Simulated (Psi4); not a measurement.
# B3LYP/6-31G(d) (Cartesian functions) run of C4H− (SMILES [C-]#CC#C)

Aim: the energy change on altering one bond length of C4H− at B3LYP/6-31G* (Cartesian functions), from 2 runs. 

The results are computed with Psi4 1.11.

5 further runs of the same task are left out: 5 that didn't finish.

**1. Starting point**

C4H−: 5 atoms, total charge -1, spin state singlet. As SMILES, `[C-]#CC#C`. The shape is that of a GFN2-xTB optimisation.

Bond lengths: C1–C2 1.246 Å, C2–C3 1.362 Å, C3–C4 1.216 Å, C4–H5 1.056 Å. Angles: C1–C2–C3 179.7°, C2–C3–C4 179.1°, C3–C4–H5 178.4°.

**2. The energy at B3LYP/6-31G(d) (Cartesian functions)**

Input file c4h.in:

```
memory 1600 mb

molecule {
  -1 1
  C      0.564480    -2.022820     1.377900
  C      0.286110    -1.017030     0.697000
  C     -0.016620     0.078370    -0.053450
  C     -0.303190     1.058470    -0.714560
  H     -0.530780     1.903020    -1.306880
  symmetry c1
  no_reorient
  no_com
}

set {
  basis 6-31G*
  puream false
  e_convergence 1e-09
  d_convergence 1e-08
  scf_type pk
  dft_radial_points 99
  dft_spherical_points 590
}

e, wfn = energy('b3lyp', return_wfn=True)
```

Launch:

```bash
$ psi4 -n 1 c4h.in c4h.out
```

c4h.out, shortened:

```text
[...]
  Running in c1 symmetry.
[...]
  Nuclear repulsion =   70.538694044706332
[...]
  Multiplicity = 1
[...]
  Nalpha       = 13
  Nbeta        = 13
[...]
    Number of basis functions: 62
[...]
   @RKS iter   1:  -152.58024996998603   -5.01858e-01   1.08431e-02 DIIS/ADIIS
[...]
   @RKS iter  11:  -152.87016948085397   -6.84963e-12   7.18825e-09 DIIS
[...]
    Orbital Energies [Eh]
    ---------------------
    Doubly Occupied:
       1A    -10.005798     2A     -9.980734     3A     -9.925132
       4A     -9.917827     5A     -0.567532     6A     -0.485916
       7A     -0.380660     8A     -0.314596     9A     -0.122100
      10A     -0.122095    11A     -0.019365    12A     -0.007283
      13A     -0.007270
[...]
  @RKS Final Energy:  -152.87016948085397
   => Energetics <=
    Nuclear Repulsion Energy =             70.5386940447063324
    One-Electron Energy =                -350.1865459747799605
    Two-Electron Energy =                 144.7233672852846098
    DFT Exchange-Correlation Energy =     -17.9456848360649666
    Empirical Dispersion Energy =           0.0000000000000000
    VV10 Nonlocal Energy =                  0.0000000000000000
    Total Energy =                       -152.8701694808539742
[...]
 Multipole Moments:
 ------------------------------------------------------------------------------------
     Multipole            Electronic (a.u.)      Nuclear  (a.u.)        Total (a.u.)
 ------------------------------------------------------------------------------------
 L = 1.  Multiply by 2.5417464519 to convert [e a0] to [Debye]
 Dipole X            :         -5.6884900            5.0151442           -0.6733458
 Dipole Y            :         20.4270864          -17.9808197            2.4462667
 Dipole Z            :        -14.0269255           12.3483398           -1.6785857
 Magnitude           :                                                    3.0422468
[...]
```

Run time: 7.5 s. Hardware: 1 thread of Intel Xeon 6975P-C (Granite Rapids), shared host; peak memory 0.67 GiB.

**3. The distorted shape: energy and forces at B3LYP/6-31G(d) (Cartesian functions)**

Input file calc.py:

```python
import psi4

psi4.set_memory(1600000000)
psi4.set_num_threads(1)
psi4.core.set_output_file('output.dat', False)

molecule = psi4.geometry("""
-1 1
C      0.678265    -2.445058     1.674034
C      0.399895    -1.439268     0.993134
C      0.097165    -0.343868     0.242684
C     -0.189405     0.636232    -0.418426
H     -0.530780     1.903020    -1.306880
symmetry c1
""")

psi4.set_options({
    'basis': '6-31G*',
    'puream': False,
    'e_convergence': 1e-09,
    'd_convergence': 1e-08,
    'scf_type': 'pk',
    'dft_radial_points': 99,
    'dft_spherical_points': 590,
})

E, wfn = psi4.gradient("b3lyp", return_wfn=True)
print('gradient / Eh bohr^-1')
print(E.np.round(6))
print(f'energy = {wfn.energy():.10f} Eh')
for k, v in sorted(psi4.core.scalar_variables().items()):
    print(f'{k:45s} {v:18.10f}')
```

Launch:

```bash
$ python calc.py
```

output.dat, shortened:

```text
[...]
  Running in c1 symmetry.
[...]
  Nuclear repulsion =   69.099090421753957
[...]
  Multiplicity = 1
[...]
  Nalpha       = 13
  Nbeta        = 13
[...]
    Number of basis functions: 62
[...]
   @RKS iter   1:  -152.39979095668738   -4.60020e-01   1.18464e-02 DIIS/ADIIS
[...]
   @RKS iter  13:  -152.78331470203022   -2.95586e-12   4.55020e-09 DIIS
[...]
    Orbital Energies [Eh]
    ---------------------
    Doubly Occupied:
       1A    -10.022403     2A    -10.013173     3A     -9.927794
       4A     -9.919768     5A     -0.570432     6A     -0.484595
       7A     -0.363978     8A     -0.242866     9A     -0.126348
      10A     -0.126346    11A     -0.021094    12A     -0.009600
      13A     -0.009587
[...]
  @RKS Final Energy:  -152.78331470203022
   => Energetics <=
    Nuclear Repulsion Energy =             69.0990904217539565
    One-Electron Energy =                -347.2465689665970672
    Two-Electron Energy =                 143.1999429763349667
    DFT Exchange-Correlation Energy =     -17.8357791335220668
    Empirical Dispersion Energy =           0.0000000000000000
    VV10 Nonlocal Energy =                  0.0000000000000000
    Total Energy =                       -152.7833147020302249
[...]
 Multipole Moments:
 ------------------------------------------------------------------------------------
     Multipole            Electronic (a.u.)      Nuclear  (a.u.)        Total (a.u.)
 ------------------------------------------------------------------------------------
 L = 1.  Multiply by 2.5417464519 to convert [e a0] to [Debye]
 Dipole X            :          0.2729918           -0.7136730           -0.4406812
 Dipole Y            :         -0.9462003            2.5718621            1.6256618
 Dipole Z            :          0.6524678           -1.7718663           -1.1193985
 Magnitude           :                                                    2.0223821
[...]
  -Total Gradient:
     Atom            X                  Y                   Z
    ------   -----------------  -----------------  -----------------
       1       -0.004179840387     0.015235401061    -0.010572527519
       2        0.002219931943    -0.010363630043     0.007747286256
       3       -0.003120414525     0.013181972236    -0.009226177743
       4        0.029431002058    -0.107124614373     0.074185144048
       5       -0.024350738471     0.089070971295    -0.062133743185
[...]
```

The script printed:

```text
gradient / Eh bohr^-1
[[-0.00418   0.015235 -0.010573]
 [ 0.00222  -0.010364  0.007747]
 [-0.00312   0.013182 -0.009226]
 [ 0.029431 -0.107125  0.074185]
 [-0.024351  0.089071 -0.062134]]
energy = -152.7833147020 Eh
CURRENT ENERGY                                   -152.7833147020
CURRENT REFERENCE ENERGY                         -152.7833147020
DD SOLVATION ENERGY                                 0.0000000000
DFT FUNCTIONAL TOTAL ENERGY                      -152.7833147020
DFT TOTAL ENERGY                                 -152.7833147020
DFT VV10 ENERGY                                     0.0000000000
DFT XC ENERGY                                     -17.8357791335
GRID ELECTRONS ALPHA                               13.0000000292
GRID ELECTRONS BETA                                13.0000000292
GRID ELECTRONS TOTAL                               26.0000000583
NUCLEAR REPULSION ENERGY                           69.0990904218
ONE-ELECTRON ENERGY                              -347.2465689666
PCM POLARIZATION ENERGY                             0.0000000000
PE ENERGY                                           0.0000000000
SCF ITERATION ENERGY                             -152.7833147020
SCF ITERATIONS                                     13.0000000000
SCF TOTAL ENERGY                                 -152.7833147020
TWO-ELECTRON ENERGY                               143.1999429763
XC GRID RADIAL POINTS                              99.0000000000
XC GRID SPHERICAL POINTS                          590.0000000000
XC GRID TOTAL POINTS                           273395.0000000000
```

It took 9 s on 1 thread of Intel Xeon 6975P-C (Granite Rapids), shared host; peak memory 0.66 GiB.

**4. Summary of results**

Level: B3LYP/6-31G* (Cartesian functions).

| quantity | value |
| --- | --- |
| first shape: total energy | -152.87017 Eh |
| first shape: HOMO energy | -0.20 eV |
| first shape: LUMO energy | 5.86 eV |
| first shape: HOMO–LUMO gap (to an unbound level, set by the basis) | 6.06 eV |
| distorted shape: total energy | -152.78331 Eh |
| distorted shape: HOMO energy | -0.26 eV |
| distorted shape: LUMO energy | 2.93 eV |
| distorted shape: HOMO–LUMO gap (to an unbound level, set by the basis) | 3.19 eV |
| distorted shape: largest force on an atom | 6.869 eV/Å |
| energy change with the C4–H5 bond stretched from 1.056 to 1.584 Å | 2.363 eV |

**Reading.** With the C4–H5 bond stretched from 1.056 to 1.584 Å the energy rises by 2.36 eV (228 kJ/mol). The first shape isn't relaxed at this level, so the change isn't measured from a minimum.
